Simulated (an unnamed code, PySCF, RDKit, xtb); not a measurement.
# Si2H4O: from the formula to a structure

Task: start from the formula Si2H4O, draw up candidate structures, narrow them down in stages, and characterise the one that lies lowest at 298.15 K.

Plan: many cheap relaxations first (GFN2-xTB), then density-functional screening, relaxation at PBE0-D3(BJ)/def2-SVP, vibrations and a final energy. The numbers are computed, not measured.

7 further runs of the same task are left out: 7 set aside as unsound or not needed.

## 1. Drawing up candidates

All bonding patterns within simple valence rules are listed by program: one Lewis structure each, at most two rings and one unusual centre or charged pair. O–O, O–halogen and N–halogen bonds and N–N–N chains are not drawn. That gives 12 candidates.

```csv
label,SMILES,spin
c122,O1[SiH2][SiH2]1,singlet
c247,O[Si][SiH3],triplet
c299,[SiH]O[SiH3],triplet
c376,O[SiH2][SiH],triplet
c472,O=[SiH][SiH3],singlet
c576,[OH+]1[SiH-][SiH2]1,singlet
c592,O[Si][SiH3],singlet
c608,O[SiH]=[SiH2],singlet
c751,[SiH2]=[O+][SiH2-],singlet
c886,[SiH]O[SiH3],singlet
c993,[OH2+][Si-]=[SiH2],singlet
c998,O[SiH2][SiH],singlet
```

Candidates are built by distance geometry, with a force field where one applies, in up to four conformers (letters a to d). 16 starts with atoms placed at random are added, to find patterns that the rules miss.

## 2. Cheap relaxation of all starts

All 28 starts are relaxed the same way. One of them, c742 (atoms placed at random), in full:

Contents of start.xyz:

```xyz
7
c742
O      1.087220    -0.337720    -1.086940
Si    -0.123310     0.801180    -1.322600
Si    -0.735250     0.034210     0.984510
H     -1.135960     1.285120     0.374350
H      1.204530    -0.171520     1.225040
H      0.405670     1.257740     1.015150
H     -1.391540    -1.053990     0.663140
```

Command:

```bash
$ xtb start.xyz --gfn 2 --opt
```

What it wrote (excerpt; [...] marks lines left out):

```text
* xtb version 6.7.1
[...]
          :  # basis functions                  28          :
[...]
          :  # electrons                        18          :
[...]
          :  Hamiltonian                  GFN2-xTB          :
[...]
          :  net charge                          0          :
          :  unpaired electrons                  0          :
[...]
   *** convergence criteria satisfied after 24 iterations ***
[...]
   *** GEOMETRY OPTIMIZATION CONVERGED AFTER 48 ITERATIONS ***
[...]
   *** convergence criteria satisfied after 3 iterations ***
[...]
         ::                     SUMMARY                     ::
         :::::::::::::::::::::::::::::::::::::::::::::::::::::
         :: total energy              -9.582188156931 Eh    ::
         :: gradient norm              0.000729273981 Eh/a0 ::
         :: HOMO-LUMO gap              3.511305974652 eV    ::
         ::.................................................::
         :: SCC energy                -9.655312806293 Eh    ::
         :: -> isotropic ES            0.033524197836 Eh    ::
         :: -> anisotropic ES          0.014317727410 Eh    ::
         :: -> anisotropic XC         -0.010267244005 Eh    ::
         :: -> dispersion             -0.004219745221 Eh    ::
         :: repulsion energy           0.073124649362 Eh    ::
         :: add. restraining           0.000000000000 Eh    ::
         :: total charge               0.000000000000 e     ::
         :::::::::::::::::::::::::::::::::::::::::::::::::::::
[...]
         9        2.0000           -0.3795283             -10.3275 (HOMO)
        10                         -0.2504902              -6.8162 (LUMO)
[...]
     #   Z          covCN         q      C6AA      α(0)
     1   8          0.799    -0.374    21.202     6.172
     2  14          0.771     0.441   222.239    32.397
     3  14          3.700     0.438    98.708    19.028
     4   1          0.919    -0.118     6.235     3.905
     5   1          0.915    -0.153     7.844     4.381
     6   1          0.919    -0.117     6.188     3.891
     7   1          0.919    -0.117     6.193     3.892
[...]
     #   Z sym  total        # sym  WBO       # sym  WBO       # sym  WBO
 ---------------------------------------------------------------------------
     1   8      2.391 --     2      2.285     3      0.101
     2  14      2.327 --     1      2.285
     3  14      3.739 --     6      0.901     7      0.901     4      0.901
                             5      0.898     1      0.101
     4   1      0.986 --     3      0.901
     5   1      0.976 --     3      0.898
     6   1      0.986 --     3      0.901
     7   1      0.986 --     3      0.901
 ---------------------------------------------------------------------------
[...]
molecular dipole:
                 x           y           z       tot (Debye)
 q only:        0.022       0.256      -1.728
   full:        0.026       0.284      -1.921       4.936
molecular quadrupole (traceless):
[...]
          | TOTAL ENERGY               -9.582188156931 Eh   |
          | GRADIENT NORM               0.000729273981 Eh/α |
          | HOMO-LUMO GAP               3.511305974652 eV   |
           -------------------------------------------------
[...]
```

## 3. What the search left

28 of the 28 relaxations converged; 13 ended on a minimum already found. 15 distinct structures remain:

```csv
label,start,SMILES after,spin,energy (kcal/mol),note
c958,random and drawn,[SiH]O[SiH3],singlet,0.0,
c472a,drawn and random,O=[SiH][SiH3],singlet,4.2,
c742,random,[O][Si].[SiH4] ‡,singlet,20.9,fell apart
c751a,drawn,[SiH2][O][SiH2] ‡,singlet,33.9,
c592a,drawn,O[Si][SiH3],singlet,40.2,
c998a,drawn and random,O[SiH2][SiH],singlet,42.9,
c446,random,O[SiH2][SiH],singlet,45.6,
c989,random and drawn,O[SiH]=[SiH2],singlet,48.6,
c685,random,O[SiH]=[SiH2],singlet,49.9,
c299a,drawn,[SiH]O[SiH3],triplet,54.2,
c523,random,[H][H].[O][SiH][SiH] ‡,singlet,58.3,fell apart
c376a,drawn,O[SiH2][SiH],triplet,75.2,
c247a,drawn,O[Si][SiH3],triplet,77.5,
c993a,drawn,[OH2].[Si][SiH2] ‡,singlet,106.4,fell apart
c019,random,[OH2].[SiH][SiH] ‡,singlet,117.0,fell apart
```

‡ marks the bonded skeleton alone, with all bonds drawn single: no Lewis structure was assigned that passes a check against the bond lengths.

GFN2-xTB has no spin polarisation, so it can't rank spin states and is rough for open shells.

## 4. Second filter: single points

A choice of the minima (the low ones first, few conformers of a pattern, up to a cap) and the lowest that fell apart get a single point at r2SCAN-D4/def2-SVP on the tight-binding geometry, and one at HF/STO-3G for comparison. The lowest singlets are also tried as triplets at the same geometry (label ending in t). The first, c958:

Contents of input.yaml:

```yaml
crystal:
  periodic: [false, false, false]
  atoms:
    - {symbol: O, position_ang: [0.476579, -0.196853, -0.577423]}
    - {symbol: Si, position_ang: [1.275092, -1.516493, -1.106587]}
    - {symbol: Si, position_ang: [-0.458387, 0.723912, 0.364145]}
    - {symbol: H, position_ang: [-1.231675, -0.116533, 1.282243]}
    - {symbol: H, position_ang: [-1.330182, 1.436610, -0.565553]}
    - {symbol: H, position_ang: [0.464160, 1.590708, 1.094383]}
    - {symbol: H, position_ang: [0.831852, -2.485872, -0.060628]}
basis:
  gaussian: {orbitals: def2-SVP}
total_charge: 0
hamiltonian: {xc: r2scan, dispersion: d4}
scf: {lower_state_search: "off"}
```

Command:

```bash
$ dft run input.yaml --threads 1 --pin off --max-ram 2610MiB --events-out events.jsonl --progress --plain --runs-dir runs
```

What it wrote (excerpt; [...] marks lines left out):

```text
Warning: RAYON_NUM_THREADS=1 ignored (pool sized by the plan → 1); use --threads N
Functional definition: r2SCAN
  name "r2SCAN"
[...]
767 factors; their error is unknown
[...]
mean field -17858.20190801 eV, -656.2768153954 hartree, gradient 3.5e-6 eV, S^2 0.000000; 0 other end points of the search recorded, 0 dependent functions left out
reference -17858.20191791 eV, -656.2768157591 hartree; 20, 20 occupied and 50, 50 virtual orbitals, 767 factors
Total energy: -17858.23430989 eV, -656.2780061427 hartree
Checks for a lower state left out: stability, starts, cluster_reference, orbital_swaps, neighbouring_geometries, increment
```

It took 1.6 s on 1 thread of Arm Neoverse V1, shared host.

Relative energies in kcal/mol, each column from its lowest structure that stays in one piece:

```csv
label,SMILES,spin,GFN2-xTB,HF/STO-3G,r2SCAN-D4/def2-SVP
c958,[SiH]O[SiH3],singlet,0.0,0.0,0.0
c472a,O=[SiH][SiH3],singlet,4.2,32.2,17.2
c742,[O][Si].[SiH4] ‡,singlet,20.9,26.2,17.5
c592a,O[Si][SiH3],singlet,40.2,15.7,20.8
c299a,[SiH]O[SiH3],triplet,54.2,44.0,29.2
c751a,[SiH2][O][SiH2] ‡,singlet,33.9,80.2,34.1
c592at,O[Si][SiH3],triplet,–,–,49.4
c472at,O=[SiH][SiH3],triplet,–,–,85.1
```

‡ marks the bonded skeleton alone, with all bonds drawn single: no Lewis structure was assigned that passes a check against the bond lengths.

## 5. Refinement at PBE0-D3(BJ)/def2-SVP

3 candidates are relaxed at PBE0-D3(BJ)/def2-SVP (chosen among the lowest in one piece). The first, c958:

Changes to input.yaml since step 4:

```diff
@@ -11,5 +11,10 @@
 basis:
-  gaussian: {orbitals: def2-SVP}
-total_charge: 0
-hamiltonian: {xc: r2scan, dispersion: d4}
-scf: {lower_state_search: "off"}
+  gaussian:
+    orbitals: def2-SVP
+hamiltonian:
+  xc: {name: PBE0}
+  dispersion: d3bj
+scf:
+  lower_state_search: "off"
+relax:
+  f_tol: 0.003
```

Command:

```bash
$ dft run input.yaml --threads 1 --pin off --max-ram 2610MiB --events-out events.jsonl --progress --plain --runs-dir runs
```

What it wrote (excerpt; [...] marks lines left out):

```text
Warning: RAYON_NUM_THREADS=1 ignored (pool sized by the plan → 1); use --threads N
[...]
Functional definition: PBE0
  name "PBE0"
[...]
699 factors; integrals over basis functions are off by at most 3.3e-4 eV
[...]
mean field -17851.80231021 eV, -656.0416345141 hartree, gradient 1.3e-6 eV, S^2 0.000000; 0 other end points of the search recorded, 0 dependent functions left out
[...]
reference -17851.80233660 eV, -656.0416354838 hartree; 20, 20 occupied and 50, 50 virtual orbitals, 699 factors
relax step   1: F+E_penalty+E_count = -17851.92279044 eV  Δ(F+E_penalty+E_count) = +0.000e0 eV  max|allowed force component| = 1.062e0 eV/Å  Δτ_max = 0.0000 Å  (13 SCF iters, accepted)
[...]
relax step   4: F+E_penalty+E_count = -17852.07583162 eV  Δ(F+E_penalty+E_count) = -1.848e-3 eV  max|allowed force component| = 7.742e-2 eV/Å  Δτ_max = 0.0115 Å  (15 SCF iters, accepted)
[...]
relax step  15: F+E_penalty+E_count = -17852.09643695 eV  Δ(F+E_penalty+E_count) = -1.674e-6 eV  max|allowed force component| = 3.599e-4 eV/Å  Δτ_max = 0.0005 Å  (9 SCF iters, accepted)
Total energy: -17852.09646372 eV, -656.0524444561 hartree
Atom 0 at     0.682672    -0.085816    -0.687203 Å, force    -0.000112     0.000346     0.000360 eV/Å
Atom 1 at     1.312165    -1.582224    -1.065281 Å, force     0.000027    -0.000122    -0.000062 eV/Å
Atom 2 at    -0.388462     0.701529     0.329230 Å, force     0.000072    -0.000031    -0.000044 eV/Å
Atom 3 at    -1.033762    -0.284489     1.248060 Å, force     0.000019     0.000166    -0.000270 eV/Å
Atom 4 at    -1.424862     1.378508    -0.500558 Å, force     0.000099    -0.000173     0.000283 eV/Å
Atom 5 at     0.361794     1.718405     1.119225 Å, force    -0.000073    -0.000220    -0.000295 eV/Å
Atom 6 at     0.517893    -2.410434    -0.012892 Å, force    -0.000032     0.000035     0.000028 eV/Å
Dipole moment:    -0.138954     0.048438     0.143227 e Å
Checks for a lower state left out: stability, starts, cluster_reference, orbital_swaps, neighbouring_geometries, increment
```

It took 21 s on 1 thread of Arm Neoverse V1, shared host.

Energy change by step (eV): 0.0000, -0.1319, -0.1512, -0.1530, -0.1552, -0.1642, -0.1633, -0.1720, -0.1725, -0.1730, -0.1736, -0.1736, -0.1736, -0.1736, -0.1736.

After the run. Bond lengths: O1–Si2 1.667 Å, O1–Si3 1.673 Å, Si3–H4 1.494 Å, Si3–H5 1.490 Å, Si3–H6 1.490 Å, Si2–H7 1.557 Å. Angles: Si2–O1–Si3 143.3°, O1–Si2–H7 97.6°, O1–Si3–H4 109.8°, O1–Si3–H5 108.7°, O1–Si3–H6 108.7°, H4–Si3–H5 110.0°, H4–Si3–H6 110.0°, H5–Si3–H6 109.6°.

## 6. After refinement

```csv
label,spin,r2SCAN-D4/def2-SVP (kcal/mol),"PBE0-D3(BJ)/def2-SVP, relaxed (kcal/mol)",time
c958,singlet,0.0,0.0,21 s
c592a,singlet,20.8,17.9,13 s
c472a,singlet,17.2,21.2,11 s
```

c958: Bond lengths: O1–Si2 1.667 Å, O1–Si3 1.673 Å, Si3–H4 1.494 Å, Si3–H5 1.490 Å, Si3–H6 1.490 Å, Si2–H7 1.557 Å. Angles: Si2–O1–Si3 143.3°, O1–Si2–H7 97.6°, O1–Si3–H4 109.8°, O1–Si3–H5 108.7°, O1–Si3–H6 108.7°, H4–Si3–H5 110.0°, H4–Si3–H6 110.0°, H5–Si3–H6 109.6°.

c592a: Bond lengths: O1–Si2 1.679 Å, Si2–Si3 2.423 Å, O1–H4 0.965 Å, Si3–H5 1.502 Å, Si3–H6 1.502 Å, Si3–H7 1.497 Å. Angles: O1–Si2–Si3 95.9°, Si2–O1–H4 113.2°, Si2–Si3–H5 109.0°, Si2–Si3–H6 109.2°, Si2–Si3–H7 114.7°, H5–Si3–H6 106.4°, H5–Si3–H7 108.6°, H6–Si3–H7 108.7°.

c472a: Bond lengths: O1–Si2 1.538 Å, Si2–Si3 2.355 Å, Si2–H4 1.502 Å, Si3–H5 1.494 Å, Si3–H6 1.493 Å, Si3–H7 1.493 Å. Angles: O1–Si2–Si3 121.9°, O1–Si2–H4 122.4°, Si3–Si2–H4 115.7°, Si2–Si3–H5 110.1°, Si2–Si3–H6 108.3°, Si2–Si3–H7 108.3°, H5–Si3–H6 110.1°, H5–Si3–H7 110.0°, H6–Si3–H7 109.9°.

## 7. Harmonic analysis of the finalists

The lowest few in one piece go on as finalists. Harmonic vibrations at PBE0-D3(BJ)/def2-SVP test each finalist and give the zero-point energy and the thermal terms. The first, c958:

Contents of input.yaml:

```yaml
crystal:
  periodic: [false, false, false]
  atoms:
    - {symbol: O, position_ang: [0.682672, -0.085816, -0.687203]}
    - {symbol: Si, position_ang: [1.312165, -1.582224, -1.065281]}
    - {symbol: Si, position_ang: [-0.388462, 0.701529, 0.329230]}
    - {symbol: H, position_ang: [-1.033762, -0.284489, 1.248060]}
    - {symbol: H, position_ang: [-1.424862, 1.378508, -0.500558]}
    - {symbol: H, position_ang: [0.361794, 1.718405, 1.119225]}
    - {symbol: H, position_ang: [0.517893, -2.410434, -0.012892]}
basis:
  gaussian: {orbitals: def2-SVP}
scf: {lower_state_search: "off"}
hamiltonian: {xc: pbe0, dispersion: d3bj}
phonons: {}
```

Command:

```bash
$ dft run input.yaml --threads 1 --pin off --max-ram 2610MiB --events-out events.jsonl --progress --plain --runs-dir runs
```

What it wrote (excerpt; [...] marks lines left out):

```text
Warning: RAYON_NUM_THREADS=1 ignored (pool sized by the plan → 1); use --threads N
[... 2 set-up lines as earlier in the session ...]
[...]
706 factors; integrals over basis functions are off by at most 3.0e-4 eV
[...]
mean field -17851.97492147 eV, -656.0479778607 hartree, gradient 8.0e-7 eV, S^2 0.000000; 0 other end points of the search recorded, 0 dependent functions left out
[...]
reference -17851.97494843 eV, -656.0479788515 hartree; 20, 20 occupied and 50, 50 virtual orbitals, 706 factors
[...]
706 factors; integrals over basis functions are off by at most 3.0e-4 eV
[...]
mean field -17851.97487133 eV, -656.0479760182 hartree, gradient 1.9e-6 eV, S^2 0.000000; 0 other end points of the search recorded, 0 dependent functions left out
[...]
reference -17851.97489829 eV, -656.0479770088 hartree; 20, 20 occupied and 50, 50 virtual orbitals, 706 factors
[...]
Total energy: -17852.09646569 eV, -656.0524445283 hartree
Atom 0 at     0.682672    -0.085816    -0.687203 Å, force    -0.000030     0.000344     0.000433 eV/Å
Atom 1 at     1.312165    -1.582224    -1.065281 Å, force     0.000048    -0.000147    -0.000136 eV/Å
Atom 2 at    -0.388462     0.701529     0.329230 Å, force     0.000003     0.000005    -0.000104 eV/Å
Atom 3 at    -1.033762    -0.284489     1.248060 Å, force     0.000112     0.000119    -0.000261 eV/Å
Atom 4 at    -1.424862     1.378508    -0.500558 Å, force     0.000091    -0.000163     0.000292 eV/Å
Atom 5 at     0.361794     1.718405     1.119225 Å, force    -0.000111    -0.000231    -0.000298 eV/Å
Atom 6 at     0.517893    -2.410434    -0.012892 Å, force    -0.000113     0.000073     0.000074 eV/Å
Dipole moment:    -0.138956     0.048435     0.143229 e Å
Vibrations: 89.04 135.94 234.47 603.40 720.38 727.78 884.71 946.80 947.33 967.85 1057.04 1927.67 2235.45 2256.28 2257.50 cm⁻¹, zero-point energy 0.991356 eV
Checks for a lower state left out: stability, starts, cluster_reference, orbital_swaps, neighbouring_geometries, increment
```

Run time: 53 s. Hardware: 1 thread of Arm Neoverse V1, shared host.

## 8. c592a is a saddle point: moving off it

The lowest mode of c592a is imaginary, 54i cm⁻¹. The structure is pushed 0.25 Å along it and relaxed again.

Contents of input.yaml:

```yaml
crystal:
  periodic: [false, false, false]
  atoms:
    - symbol: O
      position_ang: [0.547828, 0.695555, 3.644694]
    - symbol: Si
      position_ang: [-0.706998, 0.062145, 2.728634]
    - symbol: Si
      position_ang: [0.040530, 0.959429, 0.618375]
    - symbol: H
      position_ang: [0.501455, 0.456863, 4.576105]
    - symbol: H
      position_ang: [-1.128346, 1.629818, -0.104226]
    - symbol: H
      position_ang: [0.483127, -0.202648, -0.267232]
    - symbol: H
      position_ang: [1.181703, 1.951241, 0.717834]
basis:
  gaussian: {orbitals: def2-SVP}
hamiltonian: {xc: {name: PBE0}, dispersion: d3bj}
scf: {lower_state_search: off}
relax: {f_tol: 0.003}
```

Command:

```bash
$ dft run input.yaml --threads 1 --pin off --max-ram 2610MiB --events-out events.jsonl --progress --plain --runs-dir runs
```

What it wrote (excerpt; [...] marks lines left out):

```text
Warning: RAYON_NUM_THREADS=1 ignored (pool sized by the plan → 1); use --threads N
[...]
[... 2 set-up lines as earlier in the session ...]
[...]
710 factors; integrals over basis functions are off by at most 3.6e-4 eV
[...]
mean field -17851.18435755 eV, -656.0189251725 hartree, gradient 4.1e-6 eV, S^2 0.000000; 0 other end points of the search recorded, 0 dependent functions left out
[...]
reference -17851.18438258 eV, -656.0189260924 hartree; 20, 20 occupied and 50, 50 virtual orbitals, 710 factors
relax step   1: F+E_penalty+E_count = -17851.30652037 eV  Δ(F+E_penalty+E_count) = +0.000e0 eV  max|allowed force component| = 4.627e-1 eV/Å  Δτ_max = 0.0000 Å  (13 SCF iters, accepted)
[...]
relax step   8: F+E_penalty+E_count = -17851.32408112 eV  Δ(F+E_penalty+E_count) = -1.502e-3 eV  max|allowed force component| = 6.663e-2 eV/Å  Δτ_max = 0.0917 Å  (19 SCF iters, accepted)
[...]
relax step  28: F+E_penalty+E_count = -17851.33189334 eV  Δ(F+E_penalty+E_count) = -8.037e-6 eV  max|allowed force component| = 1.523e-3 eV/Å  Δτ_max = 0.0020 Å  (13 SCF iters, accepted)
Total energy: -17851.33191798 eV, -656.0243479183 hartree
Atom 0 at     0.634463     0.350802     3.508337 Å, force    -0.000137     0.000011     0.000342 eV/Å
Atom 1 at    -0.887674     0.664436     2.868294 Å, force    -0.000589    -0.000099     0.001523 eV/Å
Atom 2 at    -0.017576     1.037227     0.637515 Å, force     0.000698     0.000172    -0.000748 eV/Å
Atom 3 at     0.623673     0.150992     4.452346 Å, force     0.000066    -0.000192    -0.000326 eV/Å
Atom 4 at    -1.092810     1.380337    -0.348564 Å, force     0.000110    -0.000008    -0.000233 eV/Å
Atom 5 at     0.684724    -0.193929     0.145632 Å, force     0.000019     0.000050    -0.000121 eV/Å
Atom 6 at     0.974499     2.162538     0.650624 Å, force    -0.000166     0.000067    -0.000436 eV/Å
Dipole moment:    -0.005361    -0.078635     0.373131 e Å
Checks for a lower state left out: stability, starts, cluster_reference, orbital_swaps, neighbouring_geometries, increment
```

It took 41 s on 1 thread of Arm Neoverse V1, shared host.

The energy changes by -0.26 kcal/mol.

## 9. Thermal terms of the finalists

At 298.15 K and 1 atm, ideal gas, rigid rotor and harmonic oscillator:

```csv
label,SMILES,spin,point group,lowest mode (cm⁻¹),zero-point (kcal/mol),G − E (kcal/mol)
c958,[SiH]O[SiH3],singlet,Cs,89,22.9,5.0
c592a,O[Si][SiH3],singlet,Cs,51,24.2,6.0
c472a,O=[SiH][SiH3],singlet,Cs,39,22.5,4.2
```

## 10. Last filter: a higher level

Each finalist gets a single point at CCSD(T)/def2-TZVP.

c958, CCSD(T)/def2-TZVP:

Contents of input.yaml:

```yaml
basis:
  gaussian:
    orbitals: def2-TZVP
crystal:
  periodic: [false, false, false]
  atoms:
    - {symbol: O, position_ang: [0.682672, -0.085816, -0.687203]}
    - {symbol: Si, position_ang: [1.312165, -1.582224, -1.065281]}
    - {symbol: Si, position_ang: [-0.388462, 0.701529, 0.329230]}
    - {symbol: H, position_ang: [-1.033762, -0.284489, 1.248060]}
    - {symbol: H, position_ang: [-1.424862, 1.378508, -0.500558]}
    - {symbol: H, position_ang: [0.361794, 1.718405, 1.119225]}
    - {symbol: H, position_ang: [0.517893, -2.410434, -0.012892]}
correlation:
  method: ccsd_t
  frozen_orbitals: {H: 0, Si: 5, O: 1}
```

Command:

```bash
$ dft run input.yaml --threads 1 --pin off --max-ram 2610MiB --events-out events.jsonl --progress --plain --runs-dir runs
```

What it wrote (excerpt; [...] marks lines left out):

```text
Warning: RAYON_NUM_THREADS=1 ignored (pool sized by the plan → 1); use --threads N
Functional definition: HF
  name "HF"
[...]
837 factors; integrals over basis functions are off by at most 7.6e-4 eV
[...]
mean field -17827.37979743 eV, -655.1441237235 hartree, gradient 6.0e-6 eV, S^2 0.000000; 0 other end points of the search recorded, 0 dependent functions left out; unrestricted orbitals would lower it
11 core orbitals not correlated: weight in the atoms' cores, before any rotation towards them, 1.000 or more for the frozen orbitals, at most 0.000 for the correlated occupied ones
reference -17827.37979743 eV, -655.1441237235 hartree; 9, 9 occupied and 109, 109 virtual orbitals, 837 factors
second order -12.22309137 eV of doubles, -0.00000000 eV of singles
cycle   1  -12.76926006 eV  change   -5.5e-1 eV  update   1.0e-1
[...]
cycle  10  -13.32578443 eV  change    2.0e-5 eV  update   1.2e-5
perturbative correction -0.46974227 eV, -0.0172627099 hartree
Total energy: -17841.17532413 eV, -655.6510999786 hartree
```

Run time: 13 s. Hardware: 1 thread of Arm Neoverse V1, shared host; peak memory 0.59 GiB.

(Part 1 of 2 ends here.)
